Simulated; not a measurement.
`OC(F)(F)F`. Total charge 0; spin multiplicity 1.

Z-matrix (Å, degrees):
```
C
F 1 1.340
F 1 1.319 2 108.6
O 1 1.341 2 112.3 3 -120.0
F 1 1.340 2 106.5 3 116.8
H 4 0.964 1 109.1 2 -59.9
```

Task: What are the harmonic wavenumbers in cm⁻¹ at PBE0-D4/def2-TZVP (finite differences of forces, unscaled)? (Estimate.)

Result: Computed: 232, 442, 451, 605, 625, 639, 916, 1120, 1194, 1308, 1424, 3850.

Task: Is this a minimum?

Result: Yes, all 12 modes are real.

Task: Give the ideal-gas thermochemistry at 298.15 K and 1 bar (rigid rotor, harmonic oscillator; point group Cs, symmetry number 1).

Result: Zero-point energy 76.6 kJ/mol; H(298) − E = 90.7 kJ/mol; entropy 289.8 J/(mol·K), of which translation 164.4, rotation 104.5, vibration 20.9; G(298) − E = 4.3 kJ/mol.

Wall-clock times of runs on this molecule (6 atoms): PBE0-D4/def2-TZVP relaxation, 16 s; PBE0-D4/def2-TZVP vibrational analysis, 60 s. They ran on 2 threads (processor not recorded). The program was a development build.
